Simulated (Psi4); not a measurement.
# BP86/cc-pVTZ (sweep point 3) run of AlH2Cl (SMILES [H][Al]([H])[Cl])

Aim: the vertical ionisation energy of AlH2Cl at BP86/cc-pVTZ (sweep point 3), from 2 runs. 

Program for the calculation: Psi4 1.11.

### 1 The structure to begin with

AlH2Cl: 4 atoms, total charge 0, spin state singlet. As SMILES, `[H][Al]([H])[Cl]`. The shape comes from GFN2-xTB, which is rough for such elements, and wasn't checked as a minimum.

Bond lengths: Al1–Cl4 2.014 Å, Al1–H2 1.538 Å, Al1–H3 1.538 Å. Angles: H2–Al1–Cl4 121.9°, H3–Al1–Cl4 121.9°, H2–Al1–H3 116.1°.

### 2 A single-point energy at BP86/cc-pVTZ (sweep point 3)

job.inp

```
memory 1600 mb

molecule geom {
  0 1
  Al     0.049780     0.082930    -0.002200
  H      1.587020     0.109500     0.013310
  H     -0.651090     1.451440    -0.019500
  Cl    -0.985710    -1.643880     0.008400
  units angstrom
  symmetry c1
}

set {
  basis                cc-pVTZ
  reference            rks
  puream               true
  scf_type             pk
  dft_radial_points    99
  dft_spherical_points 590
}

e_tot = energy("bp86")
print_variables()
```

Started as:

```bash
$ psi4 -i job.inp -o job.out -n 1
```

job.out:

```text
Psi4 1.11 release

   => Loading Basis Set <=

    Name: CC-PVTZ
    Role: ORBITAL
    Keyword: BASIS

         ---------------------------------------------------------
                                   SCF
                              RKS Reference
                        1 Threads,   1525 MiB Core
         ---------------------------------------------------------

  ==> Geometry <==

    Molecular point group: c1
    Full point group: C1

    Geometry (in Angstrom), charge = 0, multiplicity = 1:

       Center              X                  Y                   Z               Mass
    ------------   -----------------  -----------------  -----------------  -----------------
         AL           0.552902476622     0.922029357717    -0.005766588400    26.981538530000
         H            2.090142476622     0.948599357717     0.009743411600     1.007825032230
         H           -0.147967523378     2.290539357717    -0.023066588400     1.007825032230
         CL          -0.482587523378    -0.804780642283     0.004833411600    34.968852682000

  Running in c1 symmetry.

  Rotational constants: A =      4.91164  B =      0.24372  C =      0.23220 [cm^-1]
  Rotational constants: A = 147247.39957  B =   7306.51936  C =   6961.10830 [MHz]
  Nuclear repulsion =   73.011449274731433

  Charge       = 0
  Multiplicity = 1
  Electrons    = 32
  Nalpha       = 16
  Nbeta        = 16

  ==> Algorithm <==

  SCF Algorithm Type is PK.
  DIIS enabled.
  MOM disabled.
  Fractional occupation disabled.
  Guess Type is SAD.
  Energy threshold   = 1.00e-06
  Density threshold  = 1.00e-06
  Integral threshold = 1.00e-12

  ==> Primary Basis <==

  Basis Set: CC-PVTZ
    Blend: CC-PVTZ
    Number of shells: 36
    Number of basis functions: 96
    Number of Cartesian functions: 108
    Spherical Harmonics?: true
    Max angular momentum: 3

  ==> DFT Potential <==

   => LibXC <=

    Version 7.1.2

   => Composite Functional: BP86 <=

    BP86 GGA Exchange-Correlation Functional

    Deriv               =              1
    GGA                 =           TRUE
    Meta                =          FALSE

    Exchange Hybrid     =          FALSE
    MP2 Hybrid          =          FALSE

   => Exchange Functionals <=

    1.0000     XC_GGA_X_B88

   => Correlation Functionals <=

    1.0000     XC_GGA_C_P86

   => LibXC Density Thresholds  <==

    XC_GGA_C_P86:  1.00E-15
    XC_GGA_X_B88:  1.00E-15

   => Molecular Quadrature <=

    Radial Scheme          =       TREUTLER
    Pruning Scheme         =           NONE
    Nuclear Scheme         =       TREUTLER

    Blocking Scheme        =         OCTREE
    BS radius alpha        =              1
    Pruning alpha          =              1
    Radial Points          =             99
    Spherical Points       =            590
    Total Points           =         222917
    Total Blocks           =           1689
    Max Points             =            256
    Max Functions          =             96
    Weights Tolerance      =       1.00E-15

  ==> Integral Setup <==

  Using in-core PK algorithm.
   Calculation information:
      Number of atoms:                   4
      Number of AO shells:              36
      Number of primitives:            136
      Number of atomic orbitals:       108
      Number of basis functions:        96

      Integral cutoff                 1.00e-12
      Number of threads:                 1

  Performing in-core PK
  Using 21682992 doubles for integral storage.
  We computed 220546 shell quartets total.
  Whereas there are 222111 unique shell quartets.

  ==> DiskJK: Disk-Based J/K Matrices <==

    J tasked:                  Yes
    K tasked:                   No
    wK tasked:                  No
    Memory [MiB]:              648
    Schwarz Cutoff:          1E-12

  Cached 50.0% of DFT collocation blocks in 0.266 [GiB].

  Minimum eigenvalue in the overlap matrix is 2.9801526203E-03.
  Reciprocal condition number of the overlap matrix is 6.4273673918E-04.
    Using symmetric orthogonalization.

  ==> Pre-Iterations <==

  SCF Guess: Superposition of Atomic Densities via on-the-fly atomic UHF (no occupation information).

   -------------------------
    Irrep   Nso     Nmo
   -------------------------
     A         96      96
   -------------------------
    Total      96      96
   -------------------------

  ==> Iterations <==

                        Total Energy        Delta E     RMS |[F,P]|

   @RKS iter SAD:  -703.69918641816048   -7.03699e+02   0.00000e+00
   @RKS iter   1:  -703.88247686449301   -1.83290e-01   4.17274e-03 ADIIS/DIIS
   @RKS iter   2:  -703.91055599191577   -2.80791e-02   3.57919e-03 ADIIS/DIIS
   @RKS iter   3:  -703.96532233076687   -5.47663e-02   4.94786e-04 ADIIS/DIIS
   @RKS iter   4:  -703.96679821647479   -1.47589e-03   5.62360e-05 DIIS
   @RKS iter   5:  -703.96681490229923   -1.66858e-05   3.51706e-05 DIIS
   @RKS iter   6:  -703.96682219697755   -7.29468e-06   3.83658e-06 DIIS
   @RKS iter   7:  -703.96682213254110    6.44364e-08   7.47672e-07 DIIS
  Energy and wave function converged.

  ==> Post-Iterations <==

   Electrons on quadrature grid:
      Ntotal   =   31.9999998115 ; deviation = -1.885e-07

    Orbital Energies [Eh]
    ---------------------

    Doubly Occupied:

       1A   -100.753989     2A    -55.456454     3A     -9.190911
       4A     -7.010568     5A     -7.008223     6A     -7.006733
       7A     -3.959910     8A     -2.567991     9A     -2.560714
      10A     -2.557623    11A     -0.757895    12A     -0.405782
      13A     -0.327490    14A     -0.318350    15A     -0.315473
      16A     -0.267720

    Virtual:

      17A     -0.084942    18A     -0.022136    19A      0.030798
      20A      0.062646    21A      0.081879    22A      0.104091
      23A      0.113160    24A      0.134845    25A      0.135814
      26A      0.171100    27A      0.189131    28A      0.226566
      29A      0.234411    30A      0.327287    31A      0.340643
      32A      0.380214    33A      0.387381    34A      0.390689
      35A      0.450370    36A      0.477777    37A      0.483487
      38A      0.501566    39A      0.508224    40A      0.619824
      41A      0.621500    42A      0.689333    43A      0.696211
      44A      0.708756    45A      0.712658    46A      0.731207
      47A      0.817006    48A      0.868328    49A      0.880427
      50A      0.955195    51A      0.965280    52A      1.001597
      53A      1.031880    54A      1.060230    55A      1.094039
      56A      1.330824    57A      1.346412    58A      1.482257
      59A      1.838598    60A      1.844994    61A      1.860590
      62A      1.877867    63A      1.920830    64A      1.926817
      65A      1.936097    66A      1.940700    67A      1.999767
      68A      2.013699    69A      2.039369    70A      2.079924
      71A      2.165552    72A      2.186886    73A      2.235020
      74A      2.372793    75A      2.455613    76A      2.467621
      77A      2.726030    78A      2.817721    79A      3.063177
      80A      3.152367    81A      3.223813    82A      3.277049
      83A      3.337580    84A      3.391920    85A      3.395306
      86A      3.446582    87A      3.529472    88A      3.667352
      89A      3.670544    90A      3.843361    91A      3.881571
      92A      3.941512    93A      4.143604    94A      4.415342
      95A      4.450024    96A      4.841380

    Final Occupation by Irrep:
              A
    DOCC [    16 ]
    NA   [    16 ]
    NB   [    16 ]

  @RKS Final Energy:  -703.96682213254110

   => Energetics <=

    Nuclear Repulsion Energy =             73.0114492747314330
    One-Electron Energy =               -1119.1324911780816365
    Two-Electron Energy =                 389.8867689270110191
    DFT Exchange-Correlation Energy =     -47.7325491562017774
    Empirical Dispersion Energy =           0.0000000000000000
    VV10 Nonlocal Energy =                  0.0000000000000000
    Total Energy =                       -703.9668221325410968

Computation Completed

Properties will be evaluated at   0.000000,   0.000000,   0.000000 [a0]

Properties computed using the SCF density matrix

 Multipole Moments:

 ------------------------------------------------------------------------------------
     Multipole            Electronic (a.u.)      Nuclear  (a.u.)        Total (a.u.)
 ------------------------------------------------------------------------------------

 L = 1.  Multiply by 2.5417464519 to convert [e a0] to [Debye]
 Dipole X            :         -1.6492235            1.7497338            0.1005103
 Dipole Y            :         -2.7508017            2.9182085            0.1674068
 Dipole Z            :          0.0067722           -0.0115667           -0.0047945
 Magnitude           :                                                    0.1953211

 ------------------------------------------------------------------------------------

	total time  =          9 seconds =       0.15 minutes

  Variable Map:
  ----------------------------------------------------------------------------
  "CURRENT ENERGY"              =>    -703.966822132541
  "CURRENT REFERENCE ENERGY"    =>    -703.966822132541
  "DD SOLVATION ENERGY"         =>       0.000000000000
  "DFT FUNCTIONAL TOTAL ENERGY" =>    -703.966822132541
  "DFT TOTAL ENERGY"            =>    -703.966822132541
  "DFT VV10 ENERGY"             =>       0.000000000000
  "DFT XC ENERGY"               =>     -47.732549156202
  "GRID ELECTRONS ALPHA"        =>      15.999999905771
  "GRID ELECTRONS BETA"         =>      15.999999905771
  "GRID ELECTRONS TOTAL"        =>      31.999999811542
  "NUCLEAR REPULSION ENERGY"    =>      73.011449274731
  "ONE-ELECTRON ENERGY"         =>   -1119.132491178082
  "PCM POLARIZATION ENERGY"     =>       0.000000000000
  "PE ENERGY"                   =>       0.000000000000
  "SCF ITERATION ENERGY"        =>    -703.966822132541
  "SCF ITERATIONS"              =>       7.000000000000
  "SCF TOTAL ENERGY"            =>    -703.966822132541
  "TWO-ELECTRON ENERGY"         =>     389.886768927011
  "XC GRID RADIAL POINTS"       =>      99.000000000000
  "XC GRID SPHERICAL POINTS"    =>     590.000000000000
  "XC GRID TOTAL POINTS"        =>  222917.000000000000

  Array Variable Map:
  ----------------------------------------------------------------------------
  "CURRENT DIPOLE"              =>       0.100510288650 ... -0.004794463472 1 by 3
  "SCF DIPOLE"                  =>       0.100510288650 ... -0.004794463472 1 by 3
  "SCF TOTAL ENERGIES"          =>    -703.699186418160 ... -703.966822132541 1 by 8

    Psi4 run time: 0:00:09.25
```

Run time: 10 s. Hardware: 1 thread of Intel Xeon Platinum 8559C (Emerald Rapids), shared host; peak memory 0.85 GiB.

(Continued in part 2 of 2.)
